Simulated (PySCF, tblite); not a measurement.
# C₂H₂O: bond homolysis, part 2 of 2

tblite 0.8.0 and PySCF 2.14.0. Atoms count from 0.

## (12) Harmonic vibrations (C₂HO radical): PBE0-D3(BJ)/def2-SVP

Job settings and geometry (Å):

```
{"job": {"xc": "PBE0", "basis": "def2-SVP", "d3": "d3bj", "grid": 2, "kind": "hessian"}, "charge": 0, "multiplicity": 2}
C     -0.371607    -0.377170    -0.075728
C      0.852814    -0.127392     0.142891
O      1.993444     0.109216     0.332440
H     -1.411848    -0.606196    -0.205147
```

Log:

```text
coarse grid: 3880 points
cycle   1  E = -151.5334291685  dE =  4.597e-01  |g| = 4.193e-01  |ddm| = 1.726e+00
cycle   2  E = -151.1518532877  dE =  3.816e-01  |g| = 1.049e+00  |ddm| = 1.133e+00
cycle   3  E = -151.6046220474  dE = -4.528e-01  |g| = 8.279e-02  |ddm| = 8.603e-01
cycle   4  E = -151.6069318933  dE = -2.310e-03  |g| = 5.680e-02  |ddm| = 1.132e-01
cycle   5  E = -151.6087199456  dE = -1.788e-03  |g| = 1.293e-02  |ddm| = 5.741e-02
cycle   6  E = -151.6088552462  dE = -1.353e-04  |g| = 4.887e-03  |ddm| = 1.608e-02
cycle   7  E = -151.6088964697  dE = -4.122e-05  |g| = 1.606e-03  |ddm| = 1.184e-02
cycle   8  E = -151.6089016144  dE = -5.145e-06  |g| = 3.901e-04  |ddm| = 4.693e-03
final grid: 39000 points
cycle   9  E = -151.6378346157  dE = -1.839e-07  |g| = 5.509e-03  |ddm| = 1.279e-02
cycle  10  E = -151.6377866097  dE =  4.801e-05  |g| = 1.223e-02  |ddm| = 1.196e-02
cycle  11  E = -151.6378467192  dE = -6.011e-05  |g| = 6.913e-04  |ddm| = 8.885e-03
cycle  12  E = -151.6378469945  dE = -2.752e-07  |g| = 1.521e-04  |ddm| = 7.249e-04
cycle  13  E = -151.6378470293  dE = -3.486e-08  |g| = 9.370e-05  |ddm| = 2.836e-04
cycle  14  E = -151.6378470424  dE = -1.307e-08  |g| = 4.192e-05  |ddm| = 2.072e-04
cycle  15  E = -151.6378470445  dE = -2.129e-09  |g| = 5.586e-06  |ddm| = 1.045e-04
cycle  16  E = -151.6378470446  dE = -4.616e-11  |g| = 1.368e-06  |ddm| = 1.251e-05
converged SCF energy = -151.6378470446

mode    cm-1
  1    -207.5
  2     198.6
  3     515.2
  4     573.0
  5    1338.1
  6    2164.1
  7    3488.3
ZPE 50.751  H(298)-E 63.393  G(298)-E -9.525 kJ/mol  S 244.57 J/(mol K)
```

Run time: 13 s. Hardware: 1 thread of Arm Neoverse V2, shared host; peak memory 0.64 GiB.

Zero-point energy 50.75 kJ/mol (xTB gave 50.92). The log holds an imaginary mode, so this geometry is no minimum and the value is not that of one.

## (13) Single point (C₂HO radical): M06-2X/def2-TZVP

Geometry: PBE0-D3(BJ)/def2-SVP.

Job settings and geometry (Å):

```
{"job": {"kind": "sp", "xc": "M06-2X", "basis": "def2-TZVP", "grid": 3}, "charge": 0, "multiplicity": 2}
C     -0.371607    -0.377170    -0.075728
C      0.852814    -0.127392     0.142891
O      1.993444     0.109216     0.332440
H     -1.411848    -0.606196    -0.205147
```

Log:

```text
coarse grid: 18016 points
cycle   1  E = -151.8431820199  dE =  5.305e-01  |g| = 4.173e-01  |ddm| = 1.508e+00
cycle   2  E = -151.6910279839  dE =  1.522e-01  |g| = 7.810e-01  |ddm| = 8.927e-01
cycle   3  E = -151.9186682909  dE = -2.276e-01  |g| = 4.806e-02  |ddm| = 6.486e-01
cycle   4  E = -151.9196077649  dE = -9.395e-04  |g| = 3.396e-02  |ddm| = 5.269e-02
cycle   5  E = -151.9202898840  dE = -6.821e-04  |g| = 1.044e-02  |ddm| = 3.384e-02
cycle   6  E = -151.9204182262  dE = -1.283e-04  |g| = 4.025e-03  |ddm| = 1.515e-02
cycle   7  E = -151.9204582632  dE = -4.004e-05  |g| = 1.494e-03  |ddm| = 1.219e-02
cycle   8  E = -151.9204627566  dE = -4.493e-06  |g| = 4.999e-04  |ddm| = 3.581e-03
final grid: 52128 points
cycle   9  E = -151.9209175393  dE = -3.237e-06  |g| = 5.475e-04  |ddm| = 7.908e-03
cycle  10  E = -151.9209176464  dE = -1.070e-07  |g| = 6.684e-04  |ddm| = 9.356e-04
cycle  11  E = -151.9209178222  dE = -1.759e-07  |g| = 1.548e-04  |ddm| = 5.341e-04
cycle  12  E = -151.9209178656  dE = -4.333e-08  |g| = 8.350e-05  |ddm| = 2.690e-04
cycle  13  E = -151.9209178765  dE = -1.089e-08  |g| = 4.624e-05  |ddm| = 1.566e-04
cycle  14  E = -151.9209178803  dE = -3.818e-09  |g| = 1.660e-05  |ddm| = 1.001e-04
converged SCF energy = -151.9209178803
```

It took 5.1 s on 1 thread of Arm Neoverse V2, shared host; peak memory 0.4 GiB.

## (14) Bond homolysis: M06-2X/def2-TZVP

This step combines the energies above: geometries from PBE0-D3(BJ)/def2-SVP, zero-point and thermal terms from PBE0-D3(BJ)/def2-SVP.

Job settings and geometry (Å):

```
{"job": {"kind": "bd", "cap": 8, "geom": {"xc": "PBE0", "basis": "def2-SVP", "d3": "d3bj", "grid": 1}, "hess": 1, "level": {"xc": "M06-2X", "basis": "def2-TZVP", "grid": 3}}, "charge": 0, "multiplicity": 1}
C     -0.537157     0.020250    -0.063638
C      0.769858    -0.026821     0.071533
O      1.923644    -0.068762     0.190493
H     -1.034314     0.987032    -0.143088
H     -1.106833    -0.908597    -0.093393
```

Output (the driver's rows laid out field by field):

```text
homolysis bond by bond, M06-2X/def2-TZVP // PBE0-D3(BJ)/def2-SVP

row 1
  atoms                   0 3
  elements                C H
  length                  1.09
  fragments               formula C2HO, charge 0, multiplicity 2, smiles [CH]=C=O, kept yes, pieces 1, point_group Cinfv, faults imaginary_mode, largest_spin C 0.745; formula H, charge 0, multiplicity 2, smiles [H], kept yes, pieces 1
  electronic              472.6
  zero_kelvin             439.97
  enthalpy                447.07
  free_energy             412.0
```

It took 53 s on 1 thread of Arm Neoverse V2, shared host; peak memory 0.4 GiB.

Some single points behind these values are not shown above.

Dissociation energies (kJ/mol, gas phase, 298 K for the thermal columns):

| bond | fragments | electronic | enthalpy | free energy |
| --- | --- | --- | --- | --- |
| C0–H3 | [CH]=C=O + [H] | 472.6 | 447.1 | 412.0 |

The driver flags rows whose values are rough: an imaginary mode (C0–H3).

## (15) Single point (C₂H₂O): wavefunction

Geometry: PBE0-D3(BJ)/def2-SVP.

Job settings and geometry (Å):

```
{"job": {"kind": "sp", "xc": "CCSD(T)", "basis": "ma-def2-TZVP", "grid": 2}, "charge": 0, "multiplicity": 1}
C     -0.537157     0.020250    -0.063638
C      0.769858    -0.026821     0.071533
O      1.923644    -0.068762     0.190493
H     -1.034314     0.987032    -0.143088
H     -1.106833    -0.908597    -0.093393
```

With the program's defaults for keys left out, this is: wavefunction single point, frozen core, gas phase.

Log:

```text
final grid: 44368 points
cycle   1  E = -151.7056540819  dE =  5.778e-01  |g| = 6.027e-01  |ddm| = 1.724e+00
cycle   2  E = -151.7482332646  dE = -4.258e-02  |g| = 4.797e-01  |ddm| = 5.530e-01
cycle   3  E = -151.7884176066  dE = -4.018e-02  |g| = 6.138e-02  |ddm| = 2.625e-01
cycle   4  E = -151.7895978921  dE = -1.180e-03  |g| = 2.028e-02  |ddm| = 5.613e-02
cycle   5  E = -151.7897974404  dE = -1.995e-04  |g| = 7.682e-03  |ddm| = 2.608e-02
cycle   6  E = -151.7898383378  dE = -4.090e-05  |g| = 3.470e-03  |ddm| = 9.644e-03
cycle   7  E = -151.7898520236  dE = -1.369e-05  |g| = 1.247e-03  |ddm| = 7.363e-03
cycle   8  E = -151.7898534265  dE = -1.403e-06  |g| = 2.600e-04  |ddm| = 2.619e-03
cycle   9  E = -151.7898534727  dE = -4.619e-08  |g| = 5.688e-05  |ddm| = 4.964e-04
cycle  10  E = -151.7898534747  dE = -2.084e-09  |g| = 1.287e-05  |ddm| = 9.829e-05
converged SCF energy = -151.7898534747
E(HF, exact integrals) = -151.7899304677
E(MP2) = -152.3226424279
E(CCSD) = -152.3321859053
E(CCSD(T)) = -152.3580186752
T1 diagnostic = 0.0167
```

Run time: 48 s. Hardware: 1 thread of Arm Neoverse V2, shared host; peak memory 1.2 GiB.

## (16) Single point (C2HO radical): wavefunction

Geometry: PBE0-D3(BJ)/def2-SVP.

Job settings and geometry (Å):

```
{"job": {"kind": "sp", "xc": "CCSD(T)", "basis": "ma-def2-TZVP", "grid": 2}, "charge": 0, "multiplicity": 2}
C     -0.371607    -0.377170    -0.075728
C      0.852814    -0.127392     0.142891
O      1.993444     0.109216     0.332440
H     -1.411848    -0.606196    -0.205147
```

With the program's defaults for keys left out, this is: wavefunction single point, frozen core, gas phase.

Log:

```text
final grid: 39000 points
cycle   1  E = -151.0426192410  dE =  5.691e-01  |g| = 4.392e-01  |ddm| = 1.335e+00
cycle   2  E = -151.0894199001  dE = -4.680e-02  |g| = 3.715e-01  |ddm| = 4.795e-01
cycle   3  E = -151.1405066922  dE = -5.109e-02  |g| = 5.420e-02  |ddm| = 2.321e-01
cycle   4  E = -151.1430164447  dE = -2.510e-03  |g| = 2.368e-02  |ddm| = 7.360e-02
cycle   5  E = -151.1439440751  dE = -9.276e-04  |g| = 1.624e-02  |ddm| = 3.384e-02
cycle   6  E = -151.1447355447  dE = -7.915e-04  |g| = 1.202e-02  |ddm| = 3.043e-02
cycle   7  E = -151.1454601052  dE = -7.246e-04  |g| = 7.421e-03  |ddm| = 4.073e-02
cycle   8  E = -151.1457743200  dE = -3.142e-04  |g| = 3.680e-03  |ddm| = 3.160e-02
cycle   9  E = -151.1458615018  dE = -8.718e-05  |g| = 1.543e-03  |ddm| = 1.983e-02
cycle  10  E = -151.1458729079  dE = -1.141e-05  |g| = 7.023e-04  |ddm| = 7.228e-03
cycle  11  E = -151.1458749001  dE = -1.992e-06  |g| = 3.375e-04  |ddm| = 3.010e-03
cycle  12  E = -151.1458752903  dE = -3.902e-07  |g| = 2.364e-04  |ddm| = 9.393e-04
cycle  13  E = -151.1458755781  dE = -2.878e-07  |g| = 1.705e-04  |ddm| = 1.063e-03
cycle  14  E = -151.1458757002  dE = -1.221e-07  |g| = 1.001e-04  |ddm| = 6.175e-04
cycle  15  E = -151.1458757720  dE = -7.184e-08  |g| = 4.308e-05  |ddm| = 7.281e-04
cycle  16  E = -151.1458757809  dE = -8.946e-09  |g| = 2.132e-05  |ddm| = 2.365e-04
converged SCF energy = -151.1458757809
E(HF, exact integrals) = -151.1459448585
E(MP2) = -151.6392585304
E(CCSD) = -151.6551291158
E(CCSD(T)) = -151.6799277612
T1 diagnostic = 0.0347
```

It took 3.4 min on 1 thread of Arm Neoverse V2, shared host; peak memory 6.2 GiB.

## (17) Bond homolysis: CCSD(T)/ma-def2-TZVP

This step combines the energies above: geometries from PBE0-D3(BJ)/def2-SVP, zero-point and thermal terms from PBE0-D3(BJ)/def2-SVP.

Job settings and geometry (Å):

```
{"job": {"kind": "bd", "cap": 8, "geom": {"xc": "PBE0", "basis": "def2-SVP", "d3": "d3bj", "grid": 1}, "hess": 1, "level": {"xc": "CCSD(T)", "basis": "ma-def2-TZVP"}}, "charge": 0, "multiplicity": 1}
C     -0.537157     0.020250    -0.063638
C      0.769858    -0.026821     0.071533
O      1.923644    -0.068762     0.190493
H     -1.034314     0.987032    -0.143088
H     -1.106833    -0.908597    -0.093393
```

Output (the driver's rows laid out field by field):

```text
homolysis bond by bond, CCSD(T)/ma-def2-TZVP // PBE0-D3(BJ)/def2-SVP

row 1
  atoms                   0 3
  elements                C H
  length                  1.09
  fragments               formula C2HO, charge 0, multiplicity 2, smiles [CH]=C=O, kept yes, pieces 1, point_group Cinfv, faults imaginary_mode, largest_spin C 0.909; formula H, charge 0, multiplicity 2, smiles [H], kept yes, pieces 1
  electronic              468.08
  zero_kelvin             435.45
  enthalpy                442.55
  free_energy             407.48
```

It took 4.2 min on 1 thread of Arm Neoverse V2, shared host; peak memory 0.39 GiB.

Some single points behind these values are not shown above.

Dissociation energies (kJ/mol, gas phase, 298 K for the thermal columns):

| bond | fragments | electronic | enthalpy | free energy |
| --- | --- | --- | --- | --- |
| C0–H3 | [CH]=C=O + [H] | 468.1 | 442.6 | 407.5 |

The driver flags rows whose values are rough: an imaginary mode (C0–H3).

## (18) Single point (C₂H₂O): wavefunction

Geometry: PBE0-D3(BJ)/def2-SVP.

Job settings and geometry (Å):

```
{"job": {"kind": "sp", "xc": "MP2", "basis": "ma-def2-TZVP", "grid": 2}, "charge": 0, "multiplicity": 1}
C     -0.537157     0.020250    -0.063638
C      0.769858    -0.026821     0.071533
O      1.923644    -0.068762     0.190493
H     -1.034314     0.987032    -0.143088
H     -1.106833    -0.908597    -0.093393
```

Level: wavefunction single point, frozen core, gas phase.

Log:

```text
final grid: 44368 points
cycle   1  E = -151.7056540819  dE =  5.778e-01  |g| = 6.027e-01  |ddm| = 1.724e+00
cycle   2  E = -151.7482332646  dE = -4.258e-02  |g| = 4.797e-01  |ddm| = 5.530e-01
cycle   3  E = -151.7884176066  dE = -4.018e-02  |g| = 6.138e-02  |ddm| = 2.625e-01
cycle   4  E = -151.7895978921  dE = -1.180e-03  |g| = 2.028e-02  |ddm| = 5.613e-02
cycle   5  E = -151.7897974404  dE = -1.995e-04  |g| = 7.682e-03  |ddm| = 2.608e-02
cycle   6  E = -151.7898383378  dE = -4.090e-05  |g| = 3.470e-03  |ddm| = 9.644e-03
cycle   7  E = -151.7898520236  dE = -1.369e-05  |g| = 1.247e-03  |ddm| = 7.363e-03
cycle   8  E = -151.7898534265  dE = -1.403e-06  |g| = 2.600e-04  |ddm| = 2.619e-03
cycle   9  E = -151.7898534727  dE = -4.619e-08  |g| = 5.688e-05  |ddm| = 4.964e-04
cycle  10  E = -151.7898534747  dE = -2.084e-09  |g| = 1.287e-05  |ddm| = 9.829e-05
converged SCF energy = -151.7898534747
E(HF, exact integrals) = -151.7899304677
E(MP2) = -152.3226423134
```

Wall time 2.2 s (1 thread of Arm Neoverse V2, shared host); peak memory 0.57 GiB.

## (19) Single point (C2HO radical): wavefunction

Geometry: PBE0-D3(BJ)/def2-SVP.

Job settings and geometry (Å):

```
{"job": {"kind": "sp", "xc": "MP2", "basis": "ma-def2-TZVP", "grid": 2}, "charge": 0, "multiplicity": 2}
C     -0.371607    -0.377170    -0.075728
C      0.852814    -0.127392     0.142891
O      1.993444     0.109216     0.332440
H     -1.411848    -0.606196    -0.205147
```

Level: wavefunction single point, frozen core, gas phase.

Log:

```text
final grid: 39000 points
cycle   1  E = -151.0426192410  dE =  5.691e-01  |g| = 4.392e-01  |ddm| = 1.335e+00
cycle   2  E = -151.0894199001  dE = -4.680e-02  |g| = 3.715e-01  |ddm| = 4.795e-01
cycle   3  E = -151.1405066922  dE = -5.109e-02  |g| = 5.420e-02  |ddm| = 2.321e-01
cycle   4  E = -151.1430164447  dE = -2.510e-03  |g| = 2.368e-02  |ddm| = 7.360e-02
cycle   5  E = -151.1439440751  dE = -9.276e-04  |g| = 1.624e-02  |ddm| = 3.384e-02
cycle   6  E = -151.1447355447  dE = -7.915e-04  |g| = 1.202e-02  |ddm| = 3.043e-02
cycle   7  E = -151.1454601052  dE = -7.246e-04  |g| = 7.421e-03  |ddm| = 4.073e-02
cycle   8  E = -151.1457743200  dE = -3.142e-04  |g| = 3.680e-03  |ddm| = 3.160e-02
cycle   9  E = -151.1458615018  dE = -8.718e-05  |g| = 1.543e-03  |ddm| = 1.983e-02
cycle  10  E = -151.1458729079  dE = -1.141e-05  |g| = 7.023e-04  |ddm| = 7.228e-03
cycle  11  E = -151.1458749001  dE = -1.992e-06  |g| = 3.375e-04  |ddm| = 3.010e-03
cycle  12  E = -151.1458752903  dE = -3.902e-07  |g| = 2.364e-04  |ddm| = 9.393e-04
cycle  13  E = -151.1458755781  dE = -2.878e-07  |g| = 1.705e-04  |ddm| = 1.063e-03
cycle  14  E = -151.1458757002  dE = -1.221e-07  |g| = 1.001e-04  |ddm| = 6.175e-04
cycle  15  E = -151.1458757720  dE = -7.184e-08  |g| = 4.308e-05  |ddm| = 7.281e-04
cycle  16  E = -151.1458757809  dE = -8.946e-09  |g| = 2.132e-05  |ddm| = 2.365e-04
converged SCF energy = -151.1458757809
E(HF, exact integrals) = -151.1459448585
E(MP2) = -151.6392586442
```

It took 3.6 s on 1 thread of Arm Neoverse V2, shared host; peak memory 0.53 GiB.

## (20) Bond homolysis: MP2/ma-def2-TZVP

This step combines the energies above: geometries from PBE0-D3(BJ)/def2-SVP, zero-point and thermal terms from PBE0-D3(BJ)/def2-SVP.

Job settings and geometry (Å):

```
{"job": {"kind": "bd", "cap": 8, "geom": {"xc": "PBE0", "basis": "def2-SVP", "d3": "d3bj", "grid": 1}, "hess": 1, "level": {"xc": "MP2", "basis": "ma-def2-TZVP"}}, "charge": 0, "multiplicity": 1}
C     -0.537157     0.020250    -0.063638
C      0.769858    -0.026821     0.071533
O      1.923644    -0.068762     0.190493
H     -1.034314     0.987032    -0.143088
H     -1.106833    -0.908597    -0.093393
```

Output (the driver's rows laid out field by field):

```text
homolysis bond by bond, MP2/ma-def2-TZVP // PBE0-D3(BJ)/def2-SVP

row 1
  atoms                   0 3
  elements                C H
  length                  1.09
  fragments               formula C2HO, charge 0, multiplicity 2, smiles [CH]=C=O, kept yes, pieces 1, point_group Cinfv, faults imaginary_mode, largest_spin C 0.909; formula H, charge 0, multiplicity 2, smiles [H], kept yes, pieces 1
  electronic              481.97
  zero_kelvin             449.35
  enthalpy                456.45
  free_energy             421.38
```

It took 5.9 s on 1 thread of Arm Neoverse V2, shared host; peak memory 0.39 GiB.

Some single points behind these values are not shown above.

Dissociation energies (kJ/mol, gas phase, 298 K for the thermal columns):

| bond | fragments | electronic | enthalpy | free energy |
| --- | --- | --- | --- | --- |
| C0–H3 | [CH]=C=O + [H] | 482.0 | 456.4 | 421.4 |

The driver flags rows whose values are rough: an imaginary mode (C0–H3).

## (21) Single point (C2H2O): HF/ma-def2-TZVP

Geometry: PBE0-D3(BJ)/def2-SVP.

Job settings and geometry (Å):

```
{"job": {"kind": "sp", "xc": "HF", "basis": "ma-def2-TZVP", "grid": 2}, "charge": 0, "multiplicity": 1}
C     -0.537157     0.020250    -0.063638
C      0.769858    -0.026821     0.071533
O      1.923644    -0.068762     0.190493
H     -1.034314     0.987032    -0.143088
H     -1.106833    -0.908597    -0.093393
```

Log:

```text
final grid: 44368 points
cycle   1  E = -151.7056540819  dE =  5.778e-01  |g| = 6.027e-01  |ddm| = 1.724e+00
cycle   2  E = -151.7482332646  dE = -4.258e-02  |g| = 4.797e-01  |ddm| = 5.530e-01
cycle   3  E = -151.7884176066  dE = -4.018e-02  |g| = 6.138e-02  |ddm| = 2.625e-01
cycle   4  E = -151.7895978921  dE = -1.180e-03  |g| = 2.028e-02  |ddm| = 5.613e-02
cycle   5  E = -151.7897974404  dE = -1.995e-04  |g| = 7.682e-03  |ddm| = 2.608e-02
cycle   6  E = -151.7898383378  dE = -4.090e-05  |g| = 3.470e-03  |ddm| = 9.644e-03
cycle   7  E = -151.7898520236  dE = -1.369e-05  |g| = 1.247e-03  |ddm| = 7.363e-03
cycle   8  E = -151.7898534265  dE = -1.403e-06  |g| = 2.600e-04  |ddm| = 2.619e-03
cycle   9  E = -151.7898534727  dE = -4.619e-08  |g| = 5.688e-05  |ddm| = 4.964e-04
cycle  10  E = -151.7898534747  dE = -2.084e-09  |g| = 1.287e-05  |ddm| = 9.829e-05
converged SCF energy = -151.7898534747
```

It took 0.39 s on 1 thread of Arm Neoverse V2, shared host; peak memory 0.39 GiB.

## (22) Single point (C2HO radical): HF/ma-def2-TZVP

Geometry: PBE0-D3(BJ)/def2-SVP.

Job settings and geometry (Å):

```
{"job": {"kind": "sp", "xc": "HF", "basis": "ma-def2-TZVP", "grid": 2}, "charge": 0, "multiplicity": 2}
C     -0.371607    -0.377170    -0.075728
C      0.852814    -0.127392     0.142891
O      1.993444     0.109216     0.332440
H     -1.411848    -0.606196    -0.205147
```

Log:

```text
final grid: 39000 points
cycle   1  E = -151.0426192410  dE =  5.691e-01  |g| = 4.392e-01  |ddm| = 1.335e+00
cycle   2  E = -151.0894199001  dE = -4.680e-02  |g| = 3.715e-01  |ddm| = 4.795e-01
cycle   3  E = -151.1405066922  dE = -5.109e-02  |g| = 5.420e-02  |ddm| = 2.321e-01
cycle   4  E = -151.1430164447  dE = -2.510e-03  |g| = 2.368e-02  |ddm| = 7.360e-02
cycle   5  E = -151.1439440751  dE = -9.276e-04  |g| = 1.624e-02  |ddm| = 3.384e-02
cycle   6  E = -151.1447355447  dE = -7.915e-04  |g| = 1.202e-02  |ddm| = 3.043e-02
cycle   7  E = -151.1454601052  dE = -7.246e-04  |g| = 7.421e-03  |ddm| = 4.073e-02
cycle   8  E = -151.1457743200  dE = -3.142e-04  |g| = 3.680e-03  |ddm| = 3.160e-02
cycle   9  E = -151.1458615018  dE = -8.718e-05  |g| = 1.543e-03  |ddm| = 1.983e-02
cycle  10  E = -151.1458729079  dE = -1.141e-05  |g| = 7.023e-04  |ddm| = 7.228e-03
cycle  11  E = -151.1458749001  dE = -1.992e-06  |g| = 3.375e-04  |ddm| = 3.010e-03
cycle  12  E = -151.1458752903  dE = -3.902e-07  |g| = 2.364e-04  |ddm| = 9.393e-04
cycle  13  E = -151.1458755781  dE = -2.878e-07  |g| = 1.705e-04  |ddm| = 1.063e-03
cycle  14  E = -151.1458757002  dE = -1.221e-07  |g| = 1.001e-04  |ddm| = 6.175e-04
cycle  15  E = -151.1458757720  dE = -7.184e-08  |g| = 4.308e-05  |ddm| = 7.281e-04
cycle  16  E = -151.1458757809  dE = -8.946e-09  |g| = 2.132e-05  |ddm| = 2.365e-04
converged SCF energy = -151.1458757809
```

It took 0.87 s on 1 thread of Arm Neoverse V2, shared host; peak memory 0.39 GiB.

## (23) Bond homolysis: HF/ma-def2-TZVP

This step combines the energies above: geometries from PBE0-D3(BJ)/def2-SVP, zero-point and thermal terms from PBE0-D3(BJ)/def2-SVP.

Job settings and geometry (Å):

```
{"job": {"kind": "bd", "cap": 8, "geom": {"xc": "PBE0", "basis": "def2-SVP", "d3": "d3bj", "grid": 1}, "hess": 1, "level": {"xc": "HF", "basis": "ma-def2-TZVP"}}, "charge": 0, "multiplicity": 1}
C     -0.537157     0.020250    -0.063638
C      0.769858    -0.026821     0.071533
O      1.923644    -0.068762     0.190493
H     -1.034314     0.987032    -0.143088
H     -1.106833    -0.908597    -0.093393
```

Output (the driver's rows laid out field by field):

```text
homolysis bond by bond, HF/ma-def2-TZVP // PBE0-D3(BJ)/def2-SVP

row 1
  atoms                   0 3
  elements                C H
  length                  1.09
  fragments               formula C2HO, charge 0, multiplicity 2, smiles [CH]=C=O, kept yes, pieces 1, point_group Cinfv, faults imaginary_mode, largest_spin C 0.909; formula H, charge 0, multiplicity 2, smiles [H], kept yes, pieces 1
  electronic              378.51
  zero_kelvin             345.89
  enthalpy                352.99
  free_energy             317.92
```

Wall time 1.4 s (1 thread of Arm Neoverse V2, shared host); peak memory 0.39 GiB.

Some single points behind these values are not shown above.

Dissociation energies (kJ/mol, gas phase, 298 K for the thermal columns):

| bond | fragments | electronic | enthalpy | free energy |
| --- | --- | --- | --- | --- |
| C0–H3 | [CH]=C=O + [H] | 378.5 | 353.0 | 317.9 |

The driver flags rows whose values are rough: an imaginary mode (C0–H3).

## (24) Results

The summary covers parts 1 to 2.

```
                                        quantity                    value
       strongest single infrared mode (GFN2-xTB)    2308 cm⁻¹, 952 km/mol
                    zero-point energy (GFN2-xTB)            19.4 kcal/mol
                                     point group                      C2v
            rotational constants (main isotopes)  278.50, 10.28, 9.91 GHz
    bond enthalpy (ΔH), C0–H3 (M06-2X/def2-TZVP)             447.1 kJ/mol
bond enthalpy (ΔH), C0–H3 (CCSD(T)/ma-def2-TZVP)             442.6 kJ/mol
    bond enthalpy (ΔH), C0–H3 (MP2/ma-def2-TZVP)             456.4 kJ/mol
     bond enthalpy (ΔH), C0–H3 (HF/ma-def2-TZVP)             353.0 kJ/mol
```

In words: All 9 modes are real, so the xTB geometry is a minimum. The strongest single mode, at 2308 cm⁻¹, moves mainly C1. GFN2-xTB is a fitted tight-binding method: band positions and strengths are rough. Its intensities can rank the bands wrongly. Over 2 steps the energy fell by 0.039 eV; of the close pairs, C0–C1 changed most, 1.289 to 1.315 Å (PBE0/def2-SVP). The bond enthalpy (ΔH) at C0–H3 is 447.1 kJ/mol at M06-2X/def2-TZVP; zero-point and thermal terms move it by -25.5 kJ/mol from the electronic value. The driver flags rows whose values are rough: an imaginary mode (C0–H3). Hartree-Fock lacks correlation, so its bond and fragment energies are far off.
